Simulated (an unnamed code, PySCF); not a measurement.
Breaking the Li1–Li2 bond in Li2 (multiplicity 1 held). Energies count from the point at 2.722 Å.


U- levels take the lowest unrestricted solution at each point, which mixes spins at long bonds. Curves can end on different states.

Correlated levels freeze the cores. Rows in 6-31G*, STO-3G carry no dispersion term and start afresh at each structure (6-31G* with six Cartesian d functions). MP2/6-31G* freezes PySCF's default core, which is smaller on s-block atoms.

Run with the unnamed code with Gaussian orbitals; PySCF for 6-31G* rows, STO-3G rows.

What energy at R = 10.888 Å does U-MP2/cc-pVTZ give?

14.0 kcal/mol

Give the energy at R = 10.888 Å at the level R-HF/STO-3G.

78.1 kcal/mol

What energy at R = 10.888 Å does R-MP2/6-31G* give?

15.5 kcal/mol

Doubts at one or more of the structures used: a restricted determinant that unrestricted orbitals would lower (R-HF/STO-3G, R-MP2/6-31G*); a spin-contaminated determinant (U-MP2/cc-pVTZ).
